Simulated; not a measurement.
Loss of H2: C3H5F3 → C3H3F3 + H2

Species: C3H5F3 `CC(F)C(F)F`, singlet; C3H3F3 `C=C(F)C(F)F`, singlet; H2 (hydrogen), singlet. 

Shapes, held fixed at every level: PBE0-D4/def2-TZVP. Flexible molecules stand in one conformer, not always the lowest. Programs: an electronic-structure code. The zero-point and thermal change to 298 K, harmonic and unscaled (PBE0-D4/def2-TZVP), is -28.5 kJ/mol.

**Question.** Estimate ΔH(298 K) of this reaction.

**Answer.** The highest level, CCSD(T)/CBS estimate, gives ΔH(298 K) = +143.9 kJ/mol; the levels span +133.5 to +153.0. The column of differences is taken from that level and isn't an error. No measured value is set beside it here. The CBS estimate extrapolates MP2 from def2-TZVPP and def2-QZVPP and adds CCSD(T) − MP2 in the triple-zeta set, cores frozen; for H2 it overshoots the exact energy by about 1 mEh. Core time is wall time times threads, on shared x86 and Arm servers, and rough.

```
               level                   kind  ΔH(298 K) (kJ/mol)  less CCSD(T)/CBS estimate core time (sum over the molecules)
   PBE-D4/def2-TZVPP                    GGA              +136.4                       -7.5                               17 s
 B3LYP-D4/def2-TZVPP          global hybrid              +133.5                      -10.4                               28 s
  PBE0-D4/def2-TZVPP          global hybrid              +153.0                       +9.1                               19 s
   B2PLYP/def2-TZVPP          double hybrid              +137.1                       -6.8                               34 s
      MP2/def2-TZVPP    perturbation theory              +146.9                       +3.0                                  –
    CCSD(T)/def2-SVP  coupled cluster or CI              +149.7                       +5.8                               62 s
  CCSD(T)/def2-TZVPP  coupled cluster or CI              +142.5                       -1.4                             25 min
CCSD(T)/CBS estimate  coupled cluster or CI              +143.9                        0.0                             27 min
```

Time and hardware: 21 of the runs behind this (inputs of 2 to 11 atoms) took 0.05 s to 6 min of wall time each (median 3.1 s), on 2 to 4 threads of Arm Neoverse V1 (where recorded). Of these: PBE-D4/def2-TZVPP single point (3 runs), 0.1 to 2.9 s each; B3LYP-D4/def2-TZVPP single point (3 runs), 0.1 to 5.5 s each; CCSD(T)/def2-SVP single point (3 runs), 0.1 to 12 s each; CCSD(T)/def2-TZVPP single point (3 runs), 0.1 s to 6 min each. Each time covers all that its run computed. Some hosts were shared, so the times are rough. The program was a development build.
